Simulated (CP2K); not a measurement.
# C2H3ClO2S (SMILES OC(O)=C(S)Cl) at GFN2-xTB

Aim: the vertical ionisation energy of C2H3ClO2S at GFN2-xTB, from 2 runs. 

Program for the calculation: CP2K 2026.2.

3 further runs of the same task are left out: 1 that didn't finish, 2 set aside as unsound or not needed.

### Step 1. The system as given

C2H3ClO2S: 9 atoms, total charge 0, spin state singlet. SMILES: `OC(O)=C(S)Cl`. The coordinates come from a GFN2-xTB relaxation. This is one conformer, not always the lowest.

Bond lengths: O1–C2 1.354 Å, C2–O3 1.351 Å, C2–C4 1.338 Å, C4–S5 1.771 Å, C4–Cl6 1.738 Å, O1–H7 0.968 Å, O3–H8 0.967 Å, S5–H9 1.328 Å. Angles: O1–C2–O3 113.7°, O1–C2–C4 124.4°, O3–C2–C4 122.0°, C2–C4–S5 124.4°, C2–C4–Cl6 119.6°, S5–C4–Cl6 116.0°, C2–O1–H7 109.6°, C2–O3–H8 107.5°, C4–S5–H9 94.0°.

### Step 2. Energy and gradient at GFN2-xTB

gas.inp reads:

```
&global
   project_name gas
   run_type ENERGY_FORCE
   print_level MEDIUM
&end global
&force_eval
   method QUICKSTEP
   &dft
      charge 0
      multiplicity 1
      &qs
         method XTB
         eps_default 1.0E-10
         &xtb
            gfn_type TBLITE
            &tblite
               method GFN2
            &end tblite
            check_atomic_charges F
         &end xtb
      &end qs
      &poisson
         periodic NONE
         poisson_solver ANALYTIC
      &end poisson
      &scf
         scf_guess ATOMIC
         eps_scf 1.0E-07
         max_scf 150
         added_mos 2
         &diagonalization
            algorithm STANDARD
         &end diagonalization
         &mixing
            method DIRECT_P_MIXING
            alpha 0.4
         &end mixing
         &smear ON
            method FERMI_DIRAC
            electronic_temperature [K] 300
         &end smear
      &end scf
      &print
         &moments
            periodic F
            reference COM
            max_moment 1
         &end moments
         &mo ON
            energies T
            occupation_numbers T
            ndigits 6
            &each
               qs_scf 0
            &end each
            add_last NUMERIC
         &end mo
         &hirshfeld OFF
         &end hirshfeld
      &end print
   &end dft
   &subsys
      &cell
         abc [angstrom] 12.6 13.7 13.4
         periodic NONE
      &end cell
      &coord
         O      1.013540    -1.072310    -0.910130
         C      0.206000    -0.395410    -0.059180
         O     -0.134200    -1.100370     1.042490
         C     -0.227090     0.854360    -0.261920
         S     -1.282580     1.739220     0.851510
         Cl     0.245940     1.704540    -1.701510
         H      1.219560    -0.515540    -1.674360
         H      0.291250    -1.965940     0.975700
         H     -1.332410     0.751430     1.737400
      &end coord
      &topology
         &center_coordinates
         &end center_coordinates
      &end topology
   &end subsys
   &print
      &forces ON
      &end forces
   &end print
&end force_eval
```

Run with:

```
$ OMP_NUM_THREADS=1 cp2k.psmp -i gas.inp > gas.out 2>&1
```

Log, cut to the lines that bear on the results:

```text
CP2K| version string:                                       CP2K version 2026.2
[...]
 GLOBAL| Method name                                                        CP2K
[...]
 GLOBAL| Run type                                                   ENERGY_FORCE
[...]
                             - Atoms:                                          9
[...]
                             - Spherical basis functions:                     37
[...]
 Number of electrons:                                                         36
[...]
  *** SCF run converged in    18 steps ***
[...]
  Fermi energy:                                                -0.25437806770163
[...]
 TB_DIPOLE| Moment [Debye]          0.73413123      -2.64062473       0.80172950
 TB_DIPOLE| Derivative [a.u.]       0.00000000       0.00000000       0.00000000
[...]
 ENERGY| Total FORCE_EVAL ( QS ) energy [hartree]            -21.717183828059913
 FORCES| Atomic forces [hartree/bohr]
 FORCES|   Atom     x               y               z               |f|
 FORCES|      1 -1.05561188E-04  6.39029504E-05  1.29277268E-04   1.78715874E-04
 FORCES|      2 -8.99266446E-05 -2.42646633E-04  3.71239353E-04   4.52529388E-04
 FORCES|      3  3.58778135E-05  1.17290699E-04 -8.77682823E-05   1.50823065E-04
 FORCES|      4  1.20457685E-04 -2.69808893E-05 -3.51373989E-04   3.72426774E-04
 FORCES|      5 -1.40639271E-05  4.66089619E-05  8.94001007E-05   1.01796696E-04
 FORCES|      6 -3.54925239E-05 -7.60762912E-06  1.22376422E-04   1.27646324E-04
 FORCES|      7  5.51931328E-05  4.78431466E-05 -1.43817986E-04   1.61303632E-04
 FORCES|      8  5.99374291E-05 -2.38112825E-05 -8.35233621E-05   1.05525469E-04
 FORCES|      9 -2.64217765E-05  2.54006761E-05 -4.58095235E-05   5.86670015E-05
 FORCES| Sum    -1.69393037E-16  1.44043035E-16 -1.37957950E-16
 FORCES| Total atomic force                                       2.61676886E-16
[...]
```

Run time: 0.97 s. Hardware: 1 thread of Intel Xeon 6975P-C (Granite Rapids), shared host; peak memory 0.19 GiB.

### Step 3. The doublet cation at the same level

calc.inp reads:

```
&GLOBAL
 PROJECT_NAME calc
 RUN_TYPE ENERGY_FORCE
 PRINT_LEVEL MEDIUM
&END GLOBAL

&FORCE_EVAL
 METHOD QS
 &DFT
  CHARGE 1
  MULTIPLICITY 2
  UNRESTRICTED_KOHN_SHAM T
  &QS
   METHOD XTB
   EPS_DEFAULT 1.0E-10
   &XTB
    GFN_TYPE TBLITE
    &TBLITE
     METHOD GFN2
    &END TBLITE
    CHECK_ATOMIC_CHARGES F
   &END XTB
  &END QS
  &POISSON
   PERIODIC NONE
   POISSON_SOLVER ANALYTIC
  &END POISSON
  # SCF settings
  &SCF
   SCF_GUESS ATOMIC
   EPS_SCF 1.0E-07
   MAX_SCF 150
   ADDED_MOS 4
   &DIAGONALIZATION
    ALGORITHM STANDARD
   &END DIAGONALIZATION
   &MIXING
    METHOD DIRECT_P_MIXING
    ALPHA 0.4
   &END MIXING
   &SMEAR ON
    METHOD FERMI_DIRAC
    ELECTRONIC_TEMPERATURE [K] 300
   &END SMEAR
  &END SCF
  &PRINT
   &MOMENTS
    PERIODIC F
    REFERENCE COM
    MAX_MOMENT 1
   &END MOMENTS
   &MO ON
    ENERGIES T
    OCCUPATION_NUMBERS T
    NDIGITS 6
    &EACH
     QS_SCF 0
    &END EACH
    ADD_LAST NUMERIC
   &END MO
   &HIRSHFELD OFF
   &END HIRSHFELD
  &END PRINT
 &END DFT
 &SUBSYS
  # vacuum box
  &CELL
   ABC 12.6 13.7 13.4
   PERIODIC NONE
  &END CELL
  &COORD
   O      1.013540    -1.072310    -0.910130
   C      0.206000    -0.395410    -0.059180
   O     -0.134200    -1.100370     1.042490
   C     -0.227090     0.854360    -0.261920
   S     -1.282580     1.739220     0.851510
   Cl     0.245940     1.704540    -1.701510
   H      1.219560    -0.515540    -1.674360
   H      0.291250    -1.965940     0.975700
   H     -1.332410     0.751430     1.737400
  &END COORD
  &TOPOLOGY
   &CENTER_COORDINATES
   &END CENTER_COORDINATES
  &END TOPOLOGY
 &END SUBSYS
 &PRINT
  &FORCES ON
  &END FORCES
 &END PRINT
&END FORCE_EVAL
```

Run with:

```
$ OMP_NUM_THREADS=1 cp2k.psmp -i calc.inp -o calc.out
```

Log, cut to the lines that bear on the results:

```text
CP2K| version string:                                       CP2K version 2026.2
[...]
 GLOBAL| Method name                                                        CP2K
[...]
 GLOBAL| Run type                                                   ENERGY_FORCE
[...]
                             - Atoms:                                          9
[...]
                             - Spherical basis functions:                     37
[...]
 Number of electrons:                                                         18
[...]
  *** SCF run converged in    20 steps ***
[...]
  Fermi energy:                                                -0.57805098196511
[...]
 TB_DIPOLE| Moment [Debye]         -0.39655533      -2.26095527       2.43359744
 TB_DIPOLE| Derivative [a.u.]       0.00000000       0.00000000       0.00000000
[...]
 ENERGY| Total FORCE_EVAL ( QS ) energy [hartree]            -21.247200458586256
 FORCES| Atomic forces [hartree/bohr]
 FORCES|   Atom     x               y               z               |f|
 FORCES|      1 -2.51210299E-02  2.25364715E-02  2.51915030E-02   4.21137805E-02
 FORCES|      2  2.73233216E-02 -8.07115502E-02  1.50053729E-02   8.65221327E-02
 FORCES|      3  6.95864327E-03  2.43479880E-02 -2.99561887E-02   3.92252530E-02
 FORCES|      4 -2.25646926E-02  5.69111484E-02 -4.89967775E-03   6.14170254E-02
 FORCES|      5  1.09235679E-02 -6.23985078E-03 -1.35261671E-02   1.84720673E-02
 FORCES|      6 -1.66360771E-03 -2.84695480E-03  4.82510735E-03   5.84417686E-03
 FORCES|      7  4.35551591E-03 -1.31137232E-03 -6.33741131E-03   7.80083318E-03
 FORCES|      8  1.23386409E-03 -8.02288675E-03  3.88070441E-03   8.99716617E-03
 FORCES|      9 -1.44558261E-03 -4.66299305E-03  5.81675720E-03   7.59393689E-03
 FORCES| Sum     2.21177243E-16 -1.04083409E-16 -2.28983499E-16
 FORCES| Total atomic force                                       3.34942042E-16
[...]
```

It took 1 s on 1 thread of Intel Xeon 6975P-C (Granite Rapids), shared host; peak memory 0.19 GiB.

### Step 4. What came out

Level: GFN2-xTB.

```
                                                    quantity         value
                             singlet C2H3ClO2S: total energy  -21.71718 Eh
singlet C2H3ClO2S: dipole moment (from atomic charges alone)        2.86 D
                              singlet C2H3ClO2S: HOMO energy      -9.94 eV
                              singlet C2H3ClO2S: LUMO energy      -6.04 eV
                            singlet C2H3ClO2S: HOMO–LUMO gap       3.89 eV
                 singlet C2H3ClO2S: largest force on an atom    0.023 eV/Å
                                doublet cation: total energy  -21.24720 Eh
          doublet cation: HOMO energy (highest over α and β)     -15.85 eV
           doublet cation: LUMO energy (lowest over α and β)     -15.61 eV
                    doublet cation: largest force on an atom    4.449 eV/Å
          vertical ionisation energy (to the doublet cation)     12.789 eV
```

In words: Removing an electron at fixed nuclei costs 12.79 eV (1234 kJ/mol). xTB total energies overstate such differences by several eV unless an empirical shift is taken off; none is applied here. The dipole (singlet C2H3ClO2S) comes from point charges on the atoms alone, without atomic dipoles, so it is partial.
